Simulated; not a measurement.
`ClBCl`. The species carries charge 0 and has multiplicity 1.

(1) List the harmonic frequencies (cm⁻¹, unscaled) at PBE0-D4/def2-TZVP. (An estimate is asked.)

(2) Is this a minimum?

(3) Give the ideal-gas thermochemistry at 298.15 K and 1 bar (rigid rotor, harmonic oscillator; point group C2v, symmetry number 2).

(4) And at 400, 500, 600, 800 and 1000 K?

## Answers

(1) The program gave: 290, 746, 785, 913, 1097, 2698.

(2) Yes, all 6 modes are real.

(3) Zero-point energy 39.1 kJ/mol; H(298) − E = 50.8 kJ/mol; entropy 268.0 J/(mol·K), of which translation 163.9, rotation 95.1, vibration 9.0; G(298) − E = -29.1 kJ/mol.

(4) 
```tsv
T (K)	H − E (kJ/mol)	S (J/mol/K)	G − E (kJ/mol)
400	56.2	283.5	-57.2
500	62.1	296.7	-86.3
600	68.4	308.2	-116.5
800	81.9	327.6	-180.2
1000	96.2	343.6	-247.3
```

Wall-clock times of runs on this molecule (4 atoms): PBE0-D4/def2-TZVP relaxation, 8 s; PBE0-D4/def2-TZVP vibrational analysis, 13 s. They ran on 2 threads of AMD EPYC 7R13. The hosts were shared, so the times are rough. The program was a development build.
